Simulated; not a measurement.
A relaxation, step by step

C2H4F2, closed shell, PBE0-D4/def2-TZVP. Settings:

```yaml
hamiltonian: {xc: pbe0, dispersion: d4}
relax: {f_tol: 0.005, max_steps: 200}
```

Start, a step off a saddle point along its unstable mode:

| atom | x (Å) | y (Å) | z (Å) |
| --- | --- | --- | --- |
| F1 | -0.7886 | -1.3662 | -0.6743 |
| C2 | -0.2979 | 0.1669 | -0.5916 |
| F3 | 0.4682 | 0.4009 | -1.6329 |
| H4 | -1.2867 | 0.6483 | -0.6861 |
| C5 | 0.3980 | 0.1100 | 0.7200 |
| H6 | 1.4766 | 0.2547 | 0.6873 |
| H7 | -0.1046 | 0.6493 | 1.5319 |
| H8 | 0.1351 | -0.8639 | 0.6458 |

| step | energy less the last (meV) | largest force component (eV/Å) |
| --- | --- | --- |
| 1 | 1670.7 | 3.820 |
| 2 | 816.5 | 2.445 |
| 3 | 341.1 | 2.453 |
| 4 | 165.4 | 0.942 |
| 5 | 136.1 | 0.176 |
| 6 | 123.8 | 0.635 |
| 7 | 94.5 | 0.415 |
| 8 | 20.5 | 0.258 |
| 9 | 1.1 | 0.024 |
| 10 (rejected trial) | 4.2 | 0.419 |
| 11 | 0.1 | 0.004 |
| 12 | 0.0 | 0.004 |

Step 5, positions (Å) and forces (eV/Å):

```
atom       x       y       z      Fx      Fy      Fz
  F1  -0.868  -1.189  -0.905  -0.052   0.043  -0.173
  C2  -0.368   0.043  -0.617   0.005  -0.059   0.176
  F3   0.494   0.379  -1.615  -0.103  -0.058  -0.090
  H4  -1.201   0.752  -0.641  -0.017  -0.010  -0.147
  C5   0.351   0.009   0.707   0.078   0.120   0.020
  H6   1.370   0.366   0.558   0.006  -0.009   0.119
  H7  -0.152   0.655   1.427   0.056  -0.068   0.065
  H8   0.375  -1.013   1.085   0.026   0.041   0.030
```

Step 7, positions (Å) and forces (eV/Å):

```tsv
atom	x	y	z	Fx	Fy	Fz
F1	-1.037	-1.124	-0.849	0.107	0.221	0.293
C2	-0.369	0.045	-0.616	0.024	0.190	-0.415
F3	0.520	0.179	-1.650	-0.109	-0.027	0.256
H4	-1.104	0.860	-0.720	0.208	-0.176	0.075
C5	0.362	0.020	0.708	-0.097	0.060	0.153
H6	1.316	0.564	0.643	-0.363	-0.121	-0.077
H7	-0.246	0.474	1.505	0.127	-0.159	-0.276
H8	0.559	-1.018	0.980	0.104	0.011	-0.010
```

Step 8, positions (Å) and forces (eV/Å):

```tsv
atom	x	y	z	Fx	Fy	Fz
F1	-1.167	-1.032	-0.751	0.026	0.080	0.017
C2	-0.354	0.053	-0.617	-0.066	-0.030	-0.196
F3	0.541	0.010	-1.644	-0.061	-0.056	0.076
H4	-0.975	0.944	-0.762	0.034	0.001	-0.011
C5	0.355	0.013	0.697	0.104	0.077	0.258
H6	1.195	0.714	0.684	-0.140	-0.049	0.023
H7	-0.329	0.292	1.506	0.084	-0.067	-0.111
H8	0.733	-0.994	0.886	0.019	0.043	-0.057
```

Last step (12):

```
atom    x (Å)    y (Å)    z (Å)
  F1  -1.2612  -0.9516  -0.6969
  C2  -0.3503   0.0562  -0.6195
  F3   0.5340  -0.1277  -1.6372
  H4  -0.8813   0.9947  -0.8110
  C5   0.3588   0.0152   0.6985
  H6   1.0988   0.8150   0.7458
  H7  -0.3588   0.1455   1.5093
  H8   0.8599  -0.9473   0.8112
```

Hardware: 2 CPU threads of an Arm Neoverse N1, shared host. Wall time about 50 s.
